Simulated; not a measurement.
Input file:

```yaml
crystal:
  periodic: [false, false, false]
  atoms:
    - {symbol: Al, position_ang: [0.000000, 0.000000, 0.110635]}
    - {symbol: N, position_ang: [0.000000, 0.000000, -1.801365]}
    - {symbol: H, position_ang: [0.000000, 0.000000, 1.690730]}
basis:
  gaussian: {orbitals: cc-pVDZ}
magnetization: {spin_polarized: false, initial_magnetization: 1}
correlation: {method: ccsdtq, electrons: outside_noble_gas}
```

```sh
$ dft run in.yaml --threads 2 --pin off --events-out ev --progress --plain --max-ram 24576MiB --backend cuda --devices 0, --max-vram 18GiB
```

Problem. Roughly how long does this take on 2 threads of AMD EPYC 7R13 with a shared H100 80 GB, shared host, and how much host memory?

Solution. 28 s wall and 0.87 GiB.

```
660 factors; integrals over basis functions are off by at most 1.4e-7 eV
mean field evaluation 1: about -8073.0766 eV, gradient 3.0e1 eV
mean field evaluation 2: about -8073.0779 eV, gradient 3.0e1 eV
mean field evaluation 4: about -8075.8977 eV, gradient 4.2e0 eV
mean field evaluation 8: about -8076.2627 eV, gradient 1.6e-1 eV
mean field evaluation 16: about -8075.8955 eV, gradient 4.2e0 eV
mean field evaluation 32: about -8075.3579 eV, gradient 1.1e1 eV
mean field evaluation 64: about -8075.6699 eV, gradient 9.4e0 eV
mean field evaluation 96: about -8071.7855 eV, gradient 2.0e1 eV
mean field evaluation 128: about -8072.9049 eV, gradient 2.4e0 eV
mean field evaluation 160: about -8072.9402 eV, gradient 5.8e-4 eV
...
cycle  21  -6.86471507 eV  change    2.6e-5 eV  update   3.6e-5
cycle  22  -6.86472204 eV  change   -7.0e-6 eV  update   2.4e-5
cycle  23  -6.86473732 eV  change   -1.5e-5 eV  update   2.0e-5
cycle  24  -6.86474604 eV  change   -8.7e-6 eV  update   1.3e-5
cycle  25  -6.86473720 eV  change    8.8e-6 eV  update   1.3e-5
cycle  26  -6.86474212 eV  change   -4.9e-6 eV  update   5.9e-6
cycle  27  -6.86473412 eV  change    8.0e-6 eV  update   3.5e-6
cycle  28  -6.86472993 eV  change    4.2e-6 eV  update   2.7e-6
cycle  29  -6.86472950 eV  change    4.3e-7 eV  update   1.7e-6
cycle  30  -6.86472959 eV  change   -8.6e-8 eV  update   9.0e-7
Total energy: -8083.12808098 eV, -297.0494780349 hartree
```
